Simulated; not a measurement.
LiF, closed-shell singlet (the spin of the measured ground state), most abundant isotopes (7.0160 and 18.9984 u). Constants from fifth-degree fits in 1/R to seven points on the lowest solution found; no spin–orbit coupling, no relativity up to Kr; ω_e x_e and α_e move by some per cent with the fit.

Correlated levels freeze the inner cores; with def2 sets outer-core shells near the valence are correlated too.

The values were computed with an electronic-structure code (Gaussian basis) for Hartree–Fock, density functionals and correlated methods.

Total energies (hartree; each atom in its lowest state at that level) and vibrational constants (cm⁻¹):

```csv
level,E(LiF) at r_e,E(Li),E(F),ω_e,ω_e x_e
PBE/def2-TZVPP,-107.348983,-7.461919,-99.669123,894,7.5
B3LYP/def2-TZVPP,-107.477615,-7.492798,-99.770147,916,8.0
wB97M-V/def2-TZVPP,-107.434696,-7.472067,-99.745271,911,7.6
CCSD(T)/def2-QZVPP,-107.335413,-7.467933,-99.651180,899,7.7
```

Problem. Work out D_e and D₀ in eV.

Solution. 
D_e = E(Li) + E(F) − E(molecule), times 27.2114 eV; D₀ = D_e − (ω_e/2 − ω_e x_e/4)/8065.54.
- PBE/def2-TZVPP: D_e = 5.930, zero point 0.055, D₀ = 5.875 eV
- B3LYP/def2-TZVPP: D_e = 5.841, zero point 0.057, D₀ = 5.785 eV
- wB97M-V/def2-TZVPP: D_e = 5.915, zero point 0.056, D₀ = 5.858 eV
- CCSD(T)/def2-QZVPP: D_e = 5.886, zero point 0.055, D₀ = 5.830 eV
No counterpoise correction is made.

The program is a quantum-chemistry and plane-wave code.
